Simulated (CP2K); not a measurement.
# C4H7 (SMILES [CH]=C(C)C) at MNDOD

What is the vertical doublet–quartet gap of C4H7 at MNDOD? 

Program for the calculation: CP2K 2026.2.

4 further runs of the same task are left out: 2 that didn't finish, 2 set aside as unsound or not needed.

## Step 1: The system as given

C4H7: 11 atoms, total charge 0, spin state doublet. As SMILES, `[CH]=C(C)C`. Geometry: relaxed at GFN2-xTB.

Bond lengths: C1–C2 1.296 Å, C2–C3 1.511 Å, C2–C4 1.528 Å, C1–H5 1.064 Å, C3–H6 1.089 Å, C3–H7 1.086 Å, C3–H8 1.088 Å, C4–H9 1.088 Å, C4–H10 1.088 Å, C4–H11 1.086 Å. Some angles: C1–C2–C3 121.7°, C1–C2–C4 121.8°, C3–C2–C4 116.5°, C2–C1–H5 139.5°, C2–C3–H6 110.2°, C2–C3–H7 111.4°, C2–C3–H8 110.2°, C2–C4–H9 110.1°, C2–C4–H10 110.1°, C2–C4–H11 110.7°.

## Step 2: Energy and forces at MNDOD

Contents of molecule.xyz:

```xyz
11

C     -0.810180     1.448250     0.227710
C     -0.185240     0.320240     0.101860
C      0.201380    -0.511950     1.302740
C      0.205710    -0.236170    -1.266710
H     -1.199600     2.228880    -0.380920
H      0.882210     0.046740     1.942780
H      0.686940    -1.436160     1.003980
H     -0.681390    -0.756030     1.890720
H     -0.679300    -0.357760    -1.887750
H      0.881050     0.452460    -1.770850
H      0.698420    -1.198490    -1.163560
```

Contents of mol.inp:

```
&FORCE_EVAL
  METHOD QUICKSTEP
  &DFT
    MULTIPLICITY 2
    SPIN_POLARIZED T
    &QS
      METHOD MNDOD
      EPS_DEFAULT 1.0E-10
      &SE
        &COULOMB
          CUTOFF [angstrom] 50
          RC_RANGE [angstrom] 0
        &END COULOMB
        &EXCHANGE
          CUTOFF [angstrom] 50
          RC_RANGE [angstrom] 0
        &END EXCHANGE
      &END SE
    &END QS
    ! cluster boundary conditions
    &POISSON
      PERIODIC NONE
      POISSON_SOLVER ANALYTIC
    &END POISSON
    &SCF
      SCF_GUESS ATOMIC
      EPS_SCF 1.0E-06
      MAX_SCF 40
      &OT
        MINIMIZER DIIS
        PRECONDITIONER FULL_ALL
      &END OT
      &OUTER_SCF
        EPS_SCF 1.0E-06
        MAX_SCF 5
      &END OUTER_SCF
    &END SCF
    ! extra output
    &PRINT
      &MOMENTS
        PERIODIC F
        REFERENCE COM
        MAX_MOMENT 1
      &END MOMENTS
      &MO_CUBES
        NLUMO 3
        NHOMO -1
        WRITE_CUBE F
      &END MO_CUBES
      &HIRSHFELD OFF
      &END HIRSHFELD
    &END PRINT
  &END DFT
  ! atoms, cell and kinds
  &SUBSYS
    ! box in angstrom
    &CELL
      ABC 10.1 11.7 11.8
      PERIODIC NONE
    &END CELL
    &TOPOLOGY
      COORD_FILE_NAME molecule.xyz
      COORD_FILE_FORMAT XYZ
      &CENTER_COORDINATES
      &END CENTER_COORDINATES
    &END TOPOLOGY
  &END SUBSYS
  ! extra output
  &PRINT
    &FORCES ON
    &END FORCES
  &END PRINT
&END FORCE_EVAL

&GLOBAL
  PROJECT_NAME mol
  RUN_TYPE ENERGY_FORCE
  PRINT_LEVEL MEDIUM
&END GLOBAL
```

The run is started by

```console
$ OMP_NUM_THREADS=1 cp2k.psmp mol.inp > mol.out
```

The program printed:

```text
CP2K| version string:                                       CP2K version 2026.2
[...]
 GLOBAL| Method name                                                        CP2K
[...]
 GLOBAL| Run type                                                   ENERGY_FORCE
[...]
                             - Atoms:                                         11
[...]
                             - Spherical basis functions:                     23
[...]
 Number of electrons:                                                         12
[...]
     1 OT DIIS     0.15E+00    0.0     0.23889140       -16.7121715528 -1.67E+01
[...]
    11 OT DIIS     0.15E+00    0.0     0.00000050       -22.3701721607 -9.12E-10
  *** SCF run converged in    11 steps ***
  Core-core repulsion energy [eV]:                           1445.79517834791386
  Core Hamiltonian energy [eV]:                              -908.98925459044403
  Two-electron integral energy [eV]:                        -2291.05853071802585
  Electronic energy [eV]:                                   -2054.51851994945673
  Total energy [eV]:                                         -608.72334160154298
  Atomic reference energy [eV]:                               610.80381540586029
  Heat of formation [kcal/mol]:                                47.97686947867034
[...]
 SE_DIPOLE| Moment [Debye]         -0.05569175       0.02544141       0.59880115
 SE_DIPOLE| Derivative [a.u.]       0.00000000       0.00000000       0.00000000
 *** WARNING in qs_scf_post_se.F:140 :: Printing of MO cube files not ***
 *** implemented for Semi-Empirical method.                           ***
 ENERGY| Total FORCE_EVAL ( QS ) energy [hartree]            -22.370172160746662
 FORCES| Atomic forces [hartree/bohr]
 FORCES|   Atom     x               y               z               |f|
 FORCES|      1 -2.11584918E-02  4.07859589E-02 -1.96933370E-02   4.99900364E-02
 FORCES|      2  2.79253127E-02 -5.02099165E-02 -1.03306369E-03   5.74623879E-02
 FORCES|      3 -6.42026499E-03  1.33054834E-02 -1.21583578E-02   1.91332526E-02
 FORCES|      4 -8.39493082E-03  1.30772763E-02  2.26565076E-02   2.74737576E-02
 FORCES|      5 -4.21687727E-03  6.19649515E-03  1.25038685E-02   1.45782486E-02
 FORCES|      6  1.19759426E-02  7.67388587E-03  1.02721434E-02   1.75450465E-02
 FORCES|      7  8.09568386E-03 -1.60618608E-02 -1.31202976E-03   1.80345472E-02
 FORCES|      8 -1.37591634E-02 -5.72532454E-03  9.56796542E-03   1.77098809E-02
 FORCES|      9 -1.34652331E-02 -3.49331509E-03 -1.02622510E-02   1.72866870E-02
 FORCES|     10  1.15240489E-02  9.57325498E-03 -8.20785166E-03   1.70827323E-02
 FORCES|     11  7.89397324E-03 -1.51219378E-02 -2.33359388E-03   1.72172435E-02
 FORCES| Sum     5.27355937E-16  6.93889390E-16 -1.94289029E-16
 FORCES| Total atomic force                                       8.92936166E-16
[...]
```

Run time: 1 s. Hardware: 1 thread of Arm Neoverse V1, shared host.

## Step 3: The quartet, same level

molecule.xyz is that of step 2.

Contents of job.inp:

```
&GLOBAL
  PROJECT_NAME job
  RUN_TYPE ENERGY_FORCE
  PRINT_LEVEL MEDIUM
&END GLOBAL

&FORCE_EVAL
  METHOD Quickstep
  &DFT
    MULTIPLICITY 4
    UKS T
    &QS
      METHOD MNDOD
      EPS_DEFAULT 1.0E-10
      &SE
        &COULOMB
          CUTOFF [angstrom] 50
          RC_RANGE [angstrom] 0
        &END COULOMB
        &EXCHANGE
          CUTOFF [angstrom] 50
          RC_RANGE [angstrom] 0
        &END EXCHANGE
      &END SE
    &END QS
    &POISSON
      PERIODIC NONE
      POISSON_SOLVER ANALYTIC
    &END POISSON
    &SCF
      SCF_GUESS ATOMIC
      EPS_SCF 1.0E-06
      MAX_SCF 100
      ADDED_MOS 8
      &DIAGONALIZATION
        ALGORITHM STANDARD
      &END DIAGONALIZATION
      &MIXING
        METHOD DIRECT_P_MIXING
        ALPHA 0.4
      &END MIXING
    &END SCF
    &PRINT
      &MOMENTS
        PERIODIC F
        REFERENCE COM
        MAX_MOMENT 1
      &END MOMENTS
      &MO ON
        ENERGIES T
        OCCUPATION_NUMBERS T
        NDIGITS 6
        &EACH
          QS_SCF 0
        &END EACH
        ADD_LAST NUMERIC
      &END MO
      &HIRSHFELD OFF
      &END HIRSHFELD
    &END PRINT
  &END DFT
  &SUBSYS
    &CELL
      ABC 10.1 11.7 11.8
      PERIODIC NONE
    &END CELL
    &TOPOLOGY
      COORD_FILE_NAME molecule.xyz
      COORD_FILE_FORMAT XYZ
      &CENTER_COORDINATES
      &END CENTER_COORDINATES
    &END TOPOLOGY
  &END SUBSYS
  &PRINT
    &FORCES ON
    &END FORCES
  &END PRINT
&END FORCE_EVAL
```

The run is started by

```console
$ OMP_NUM_THREADS=1 cp2k.psmp -i job.inp -o job.out
```

The program printed:

```text
CP2K| version string:                                       CP2K version 2026.2
[...]
 GLOBAL| Method name                                                        CP2K
[...]
 GLOBAL| Run type                                                   ENERGY_FORCE
[...]
                             - Atoms:                                         11
[...]
                             - Spherical basis functions:                     23
[...]
 Number of electrons:                                                         13
[...]
     1 P_Mix/Diag. 0.40E+00    0.0     0.37765336       -14.8304725379 -1.48E+01
[...]
    16 DIIS/Diag.  0.17E-06    0.0     0.00000042       -22.2941745888 -4.02E-11
  *** SCF run converged in    16 steps ***
  Core-core repulsion energy [eV]:                           1445.79517834791386
  Core Hamiltonian energy [eV]:                              -906.58844312653355
  Two-electron integral energy [eV]:                        -2291.72415544482647
  Electronic energy [eV]:                                   -2052.45052084894724
  Total energy [eV]:                                         -606.65534250103292
  Atomic reference energy [eV]:                               610.80381540586029
  Heat of formation [kcal/mol]:                                95.66606543071187
[...]
 SE_DIPOLE| Moment [Debye]         -0.21356442       0.30239688       0.60104288
 SE_DIPOLE| Derivative [a.u.]       0.00000000       0.00000000       0.00000000
 ENERGY| Total FORCE_EVAL ( QS ) energy [hartree]            -22.294174588805916
 FORCES| Atomic forces [hartree/bohr]
 FORCES|   Atom     x               y               z               |f|
 FORCES|      1 -9.75791556E-02  1.78319623E-01 -7.95949362E-04   2.03273739E-01
 FORCES|      2  1.08577114E-01 -1.95572315E-01 -1.93527340E-02   2.24526276E-01
 FORCES|      3 -7.94167835E-03  1.64278652E-02 -1.77976476E-02   2.54892384E-02
 FORCES|      4 -9.85631198E-03  1.47672155E-02  2.91298728E-02   3.41140298E-02
 FORCES|      5 -3.76383144E-03  5.69838130E-03  1.08946800E-02   1.28581503E-02
 FORCES|      6  1.17956419E-02  8.84164045E-03  1.02914299E-02   1.79784677E-02
 FORCES|      7  8.14884894E-03 -1.60754182E-02 -1.40544569E-03   1.80775575E-02
 FORCES|      8 -1.45600025E-02 -4.91395190E-03  9.54744631E-03   1.80912777E-02
 FORCES|      9 -1.41572049E-02 -2.83904313E-03 -1.00977987E-02   1.76196525E-02
 FORCES|     10  1.13713111E-02  1.05404573E-02 -8.00136960E-03   1.74479188E-02
 FORCES|     11  7.96526921E-03 -1.51944541E-02 -2.41248400E-03   1.73244633E-02
 FORCES| Sum    -5.55111512E-17  2.77555756E-16 -1.38777878E-16
 FORCES| Total atomic force                                       3.15242740E-16
[...]
```

Wall time 0.28 s (1 thread of Arm Neoverse V1, shared host).

## Step 4: Summary of results

Level: MNDOD.

| quantity | value |
| --- | --- |
| doublet: total energy | -22.37017 Eh |
| doublet: dipole moment | 0.60 D |
| doublet: heat of formation at this unrelaxed shape | 48.0 kcal/mol |
| doublet: largest force on an atom | 2.955 eV/Å |
| quartet: total energy | -22.29417 Eh |
| quartet: dipole moment | 0.71 D |
| quartet: HOMO energy (highest over α and β) | -7.98 eV |
| quartet: LUMO energy (lowest over α and β) | -0.93 eV |
| quartet: heat of formation at this unrelaxed shape | 95.7 kcal/mol |
| quartet: largest force on an atom | 11.546 eV/Å |
| vertical energy of the quartet above the doublet | 2.068 eV |

In words: At this shape the quartet lies 2.07 eV (200 kJ/mol) above the doublet. The largest force (doublet) is 2.95 eV/Å: the shape isn't a stationary point for this species at this level.
